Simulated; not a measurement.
Reaction (isomerisation): `C=C=C(C)C` → `C=C=CCC`

Gas-phase electronic energies from the program, PBE0-D4/def2-TZVP geometries. CCSD(T)/CBS adds triple-zeta CCSD(T) − MP2 to the extrapolated MP2 energy (def2 sets, frozen cores). Functionals use def2-TZVPP. HSE06 is defined as in plane-wave codes. One conformer a species, not always the lowest.

(1) Is it downhill or uphill in electronic energy at CCSD(T)/CBS, and by how much? (Estimate.)

(2) What do these levels give: PBE0-D4, r2SCAN0-D4, HSE06-D4, PBE, BLYP, r2SCANh, CAM-B3LYP, LC-ωPBE, RPA@PBE/def2-TZVPP, MP2/def2-SVP, HF/def2-TZVPP, HF/CBS(def2)? (Best estimate.)

Largest T1 diagnostic among the species: 0.011.

Results:

(1) Computed: Uphill: ΔE = +11.1 kJ/mol.

(2) The calculation gave: PBE0-D4 12.5, r2SCAN0-D4 12.4, HSE06-D4 12.5, PBE 11.8, BLYP 10.2, r2SCANh 12.3, CAM-B3LYP 10.7, LC-ωPBE 11.4, RPA@PBE/def2-TZVPP 10.0, MP2/def2-SVP 13.9, HF/def2-TZVPP 8.2, HF/CBS(def2) 8.3 kJ/mol.

Leaving LDA and LC-ωPBE aside and taking each functional with its dispersion term where it has one, the values, not all of them listed here, spread over 2.2 kJ/mol, from B2PLYP to revPBE-D4.

Wall times of runs on species here (13 atoms): revPBE-D4/def2-TZVPP single point (2 runs), 1.9 to 2.3 s each; CCSD(T)/def2-TZVPP single point (2 runs), 2.8 to 3.2 min each. They ran on 4 threads of Arm Neoverse V1 or Arm Neoverse V2. The hosts were shared, so the times are rough. The program was a development build.
